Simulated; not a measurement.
## Energy of Zn in a hypothetical diamond structure (space group No. 227) less that of hcp Zn, by level of theory

No measured value is used here.

```json
[
 {"level (code)": "PBE", "value (meV/atom)": "471"},
 {"level (code)": "PBEsol", "value (meV/atom)": "610"},
 {"level (code)": "PBE-D3(BJ)", "value (meV/atom)": "[?]"},
 {"level (code)": "r²SCAN", "value (meV/atom)": "567"}
]
```

**Question.** What belongs in the gaps?

**Answer.** 
- PBE-D3(BJ), value (meV/atom): 632

Each level is taken at its own relaxed cell. The program's density-functional and Hartree–Fock values are scalar-relativistic unless marked +SOC, with PAW data made under PBE.
